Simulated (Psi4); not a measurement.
**One shape, several levels: triplet C6H8**

Aim: a comparison of 3 runs (U-r2SCAN/6-31G*, UM06-L/6-31G*, UPBE0/6-31G*) of triplet C6H8. 

The results are computed with Psi4 1.11.

## 1. The structure to begin with

C6H8 has 14 atoms, charge 0, and is taken as a triplet. As SMILES of the parent species, `C1=CCCC=C1`. Geometry: relaxed at PBE0-D4/def2-TZVP. That shape belongs to the parent species and isn't relaxed for this state.

Bond lengths: C1–C2 1.335 Å, C2–C3 1.499 Å, C3–C4 1.524 Å, C4–C5 1.499 Å, C1–C6 1.457 Å, C5–C6 1.335 Å, C1–H7 1.085 Å, C2–H8 1.085 Å, C3–H9 1.093 Å, C3–H10 1.101 Å, C4–H11 1.093 Å, C4–H12 1.101 Å, C5–H13 1.085 Å, C6–H14 1.085 Å. Some angles: C1–C2–C3 120.2°, C2–C1–C6 120.5°, C2–C3–C4 111.5°, C3–C4–C5 111.5°, C4–C5–C6 120.2°, C1–C6–C5 120.5°, C1–C2–H8 120.7°, C3–C2–H8 119.1°, C2–C1–H7 120.6°, C6–C1–H7 118.9°.

## 2. A single-point energy at U-r2SCAN/6-31G(d) (spherical functions) (run 1)

Contents of c6h8.in:

```
memory 1600 mb

molecule m {
  0 3
  C
  C 1 1.335304
  C 2 1.499031 1 120.18442
  C 3 1.523531 2 111.53452 1 31.43411
  C 4 1.499024 3 111.54173 2 -44.48998
  C 5 1.3353 4 120.18154 3 31.43045
  H 1 1.084706 2 120.62684 3 177.14472
  H 2 1.084988 1 120.65415 7 1.01681
  H 3 1.092779 2 110.90375 8 -29.12381
  H 3 1.100916 9 106.11205 2 -117.39164
  H 4 1.092781 5 110.90702 6 154.69062
  H 4 1.100913 11 106.11402 5 -117.38881
  H 5 1.084992 6 120.65543 1 -177.51552
  H 6 1.084704 5 120.6272 13 1.03585
  units angstrom
  symmetry c1
  no_reorient
  no_com
}

set reference uks
set puream true
set e_convergence 1e-09
set d_convergence 1e-08
set scf_type pk
set dft_radial_points 99
set dft_spherical_points 590
set maxiter 100

result, w = energy("r2scan/6-31G*", return_wfn=True)
oeprop(w, "MULLIKEN_CHARGES", "LOWDIN_CHARGES", "MAYER_INDICES")
print_variables()
```

Run with:

```console
psi4 c6h8.in c6h8.out -n 1
```

c6h8.out:

```text
[...]
  Running in c1 symmetry.
[...]
  Nuclear repulsion =  220.238400730167740
[...]
  Multiplicity = 3
[...]
  Nalpha       = 23
  Nbeta        = 21
[...]
    Number of basis functions: 100
[...]
   @UKS iter   1:  -232.73077961000692    6.10357e-02   8.54399e-03 DIIS/ADIIS
[...]
   @UKS iter  13:  -233.15970015810896   -1.15108e-11   8.71885e-09 DIIS
[...]
   @S^2 Observed:                2.009234029E+00
[...]
  @UKS Final Energy:  -233.15970015810896
   => Energetics <=
    Nuclear Repulsion Energy =            220.2384007301677400
    One-Electron Energy =                -748.9165808703551193
    Two-Electron Energy =                 330.9982814675895497
    DFT Exchange-Correlation Energy =     -35.4798014855111603
    Empirical Dispersion Energy =           0.0000000000000000
    VV10 Nonlocal Energy =                  0.0000000000000000
    Total Energy =                       -233.1597001581089614
[...]
 Multipole Moments:
 ------------------------------------------------------------------------------------
     Multipole            Electronic (a.u.)      Nuclear  (a.u.)        Total (a.u.)
 ------------------------------------------------------------------------------------
 L = 1.  Multiply by 2.5417464519 to convert [e a0] to [Debye]
 Dipole X            :         -0.2875036            0.3147390            0.0272355
 Dipole Y            :          0.9855099           -1.0794025           -0.0938926
 Dipole Z            :         -1.6866045            1.8472063            0.1606018
 Magnitude           :                                                    0.1880174
[...]
```

Run time: 1.8 min. Hardware: 1 thread of Intel Xeon 6975P-C (Granite Rapids), shared host; peak memory 0.8 GiB.

## 3. Energy and forces at UM06-L/6-31G(d) (spherical functions) (run 2)

Contents of c6h8.inp:

```
memory 1600 MB

molecule geom {
  0 3
  C
  C 1 1.335304
  C 2 1.499031 1 120.18442
  C 3 1.523531 2 111.53452 1 31.43411
  C 4 1.499024 3 111.54173 2 -44.48998
  C 5 1.3353 4 120.18154 3 31.43045
  H 1 1.084706 2 120.62684 3 177.14472
  H 2 1.084988 1 120.65415 7 1.01681
  H 3 1.092779 2 110.90375 8 -29.12381
  H 3 1.100916 9 106.11205 2 -117.39164
  H 4 1.092781 5 110.90702 6 154.69062
  H 4 1.100913 11 106.11402 5 -117.38881
  H 5 1.084992 6 120.65543 1 -177.51552
  H 6 1.084704 5 120.6272 13 1.03585
  units angstrom
  symmetry c1
}

set basis 6-31G*
set reference uks
set puream true
set e_convergence 1e-09
set d_convergence 1e-08
set scf_type pk
set dft_radial_points 99
set dft_spherical_points 590
set maxiter 100

result, w = gradient("m06-l", return_wfn=True)
```

Run with:

```console
psi4 -i c6h8.inp -o c6h8.out -n 1
```

c6h8.out:

```text
[...]
  Running in c1 symmetry.
[...]
  Nuclear repulsion =  220.238400730167740
[...]
  Multiplicity = 3
[...]
  Nalpha       = 23
  Nbeta        = 21
[...]
    Number of basis functions: 100
[...]
   @UKS iter   1:  -232.86686584558299   -1.50653e-03   8.16145e-03 DIIS/ADIIS
[...]
   @UKS iter  14:  -233.26727963033875   -1.22213e-12   2.79590e-09 DIIS
[...]
   @S^2 Observed:                2.009193741E+00
[...]
  @UKS Final Energy:  -233.26727963033875
   => Energetics <=
    Nuclear Repulsion Energy =            220.2384007301677400
    One-Electron Energy =                -748.9092129248210767
    Two-Electron Energy =                 331.0197708459644446
    DFT Exchange-Correlation Energy =     -35.6162382816498706
    Empirical Dispersion Energy =           0.0000000000000000
    VV10 Nonlocal Energy =                  0.0000000000000000
    Total Energy =                       -233.2672796303387486
[...]
 Multipole Moments:
 ------------------------------------------------------------------------------------
     Multipole            Electronic (a.u.)      Nuclear  (a.u.)        Total (a.u.)
 ------------------------------------------------------------------------------------
 L = 1.  Multiply by 2.5417464519 to convert [e a0] to [Debye]
 Dipole X            :         -0.2886220            0.3147390            0.0261171
 Dipole Y            :          0.9893442           -1.0794025           -0.0900583
 Dipole Z            :         -1.6931745            1.8472063            0.1540318
 Magnitude           :                                                    0.1803286
[...]
```

Wall time 2.2 min (1 thread of Intel Xeon 6975P-C (Granite Rapids), shared host); peak memory 0.82 GiB.

## 4. Energy and gradient at UPBE0/6-31G(d) (spherical functions) (run 3)

Contents of job.json:

```json
{
 "schema_name": "qcschema_input",
 "schema_version": 1,
 "molecule": {
  "schema_name": "qcschema_molecule",
  "schema_version": 2,
  "symbols": ["C", "C", "C", "C", "C", "C", "H", "H", "H", "H", "H", "H", "H", "H"],
  "geometry": [-0.69693099, -2.85301402, 0.10138381, 0.78879058, -1.81013086, 1.85419927, 1.75634925, 0.83036456, 1.51342496, -0.11168281, 2.45959193, 0.04883052, -1.15186366, 1.08451382, -2.19875304, -1.44019807, -1.4213953, -2.13106305, -1.33369311, -4.79209979, 0.29150915, 1.40767589, -2.89515491, 3.48010073, 2.18410766, 1.6994496, 3.33719964, 3.56022512, 0.73672863, 0.48121876, 0.78115609, 4.23255188, -0.52029829, -1.70001652, 2.98400983, 1.28590194, -1.77278987, 2.16466238, -3.82713004, -2.27109175, -2.42015335, -3.71654327],
  "molecular_charge": 0,
  "molecular_multiplicity": 3,
  "fix_symmetry": "c1",
  "fix_com": true,
  "fix_orientation": true
 },
 "driver": "gradient",
 "model": {
  "method": "pbe0",
  "basis": "6-31G*"
 },
 "keywords": {
  "reference": "uks",
  "puream": true,
  "e_convergence": 1e-09,
  "d_convergence": 1e-08,
  "scf_type": "pk",
  "dft_radial_points": 99,
  "dft_spherical_points": 590,
  "maxiter": 100
 }
}
```

Run with:

```console
psi4 --qcschema job.json -n 1 --memory 1600MB
```

stdout:

```text
[...]
  Running in c1 symmetry.
[...]
  Nuclear repulsion =  220.238435746024606
[...]
  Multiplicity = 3
[...]
  Nalpha       = 23
  Nbeta        = 21
[...]
    Number of basis functions: 100
[...]
   @UKS iter   1:  -232.69319528171164   -4.44022e-02   7.43118e-03 DIIS/ADIIS
[...]
   @UKS iter  13:  -233.01987045427265   -4.86011e-12   4.67044e-09 DIIS
[...]
   @S^2 Observed:                2.006792582E+00
[...]
  @UKS Final Energy:  -233.01987045427265
   => Energetics <=
    Nuclear Repulsion Energy =            220.2384357460246065
    One-Electron Energy =                -748.9480993145780303
    Two-Electron Energy =                 322.5222606125407765
    DFT Exchange-Correlation Energy =     -26.8324674982600087
    Empirical Dispersion Energy =           0.0000000000000000
    VV10 Nonlocal Energy =                  0.0000000000000000
    Total Energy =                       -233.0198704542726489
[...]
 Multipole Moments:
 ------------------------------------------------------------------------------------
     Multipole            Electronic (a.u.)      Nuclear  (a.u.)        Total (a.u.)
 ------------------------------------------------------------------------------------
 L = 1.  Multiply by 2.5417464519 to convert [e a0] to [Debye]
 Dipole X            :          4.3474664           -4.2776407            0.0698257
 Dipole Y            :          8.6897517           -8.5504249            0.1393268
 Dipole Z            :          4.1259769           -4.0599066            0.0660704
 Magnitude           :                                                    0.1692716
[...]
```

It took 67 s on 1 thread of Intel Xeon 6975P-C (Granite Rapids), shared host; peak memory 0.84 GiB.

## 5. All runs side by side

```
run                                  level      task                 properties  energy (Eh)  dipole moment (D)  HOMO energy (eV)   ⟨S²⟩  wall time
  1  U-r2SCAN/6-31G* (spherical functions)    energy  (mulliken, lowdin, mayer)  -233.159700               0.48             -2.20  2.009    1.8 min
  2    UM06-L/6-31G* (spherical functions)  gradient                          –  -233.267280               0.46             -2.12  2.009    2.2 min
  3     UPBE0/6-31G* (spherical functions)  gradient                          –  -233.019870               0.43             -2.92  2.007       67 s
```

## 6. Results

| quantity | value |
| --- | --- |
| run 3: total energy | -233.01987 Eh |
| run 3: dipole moment | 0.43 D |
| run 3: HOMO energy (highest over α and β) | -2.92 eV |
| run 3: ⟨S²⟩ | 2.007 |
| run 3: largest force on an atom | 7.647 eV/Å |

The dipole moment (its size) runs from 0.43 D (UPBE0/6-31G*) to 0.48 D (U-r2SCAN/6-31G*). Totals of different functionals can't be ranked against each other. All runs together took 5.1 min, the longest 2.2 min.
